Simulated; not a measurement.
Input (B2GP-PLYP/def2-TZVPD):

Input:
```yaml
crystal:
  periodic: [false, false, false]
  atoms:
    - {symbol: O, position_ang: [-0.02110053, 1.07219571, -0.07455918]}
    - {symbol: H, position_ang: [-0.94565317, 1.39081582, 0.04769402]}
    - {symbol: Cl, position_ang: [0.03136922, -0.67222547, -0.00316626]}
    - {symbol: H, position_ang: [0.58118065, 1.45945141, 0.60260595]}
basis:
  gaussian:
    orbitals: def2-TZVPD
hamiltonian:
  xc: {name: B2GP-PLYP}
total_charge: 1
magnetization: {spin_polarized: false}
correlation: {electrons: outside_noble_gas}
```

End of the output:

```
integrals: 0.06 GiB planned
678 factors; integrals over basis functions are off by at most 7.4e-4 eV
mean field: 0.28 GiB planned
mean field evaluation 1: about -14576.8542 eV, gradient 5.3e1 eV
mean field evaluation 2: about -14576.8560 eV, gradient 5.3e1 eV
mean field evaluation 4: about -14580.9713 eV, gradient 4.8e0 eV
mean field evaluation 8: about -14581.0150 eV, gradient 2.5e-2 eV
mean field evaluation 16: about -14581.0150 eV, gradient 3.2e-5 eV
mean field -14581.01503034 eV, -535.8424189981 hartree, gradient 5.5e-6 eV, S^2 0.000000; 0 other end points of the search recorded, 0 dependent functions left out
6 core orbitals not correlated
reference -14581.01511425 eV, -535.8424220816 hartree; 7, 7 occupied and 91, 91 virtual orbitals, 678 factors
second order -13.34049680 eV of doubles, -0.00000000 eV of singles
Total energy: -14585.81769310 eV, -536.0189135990 hartree
```
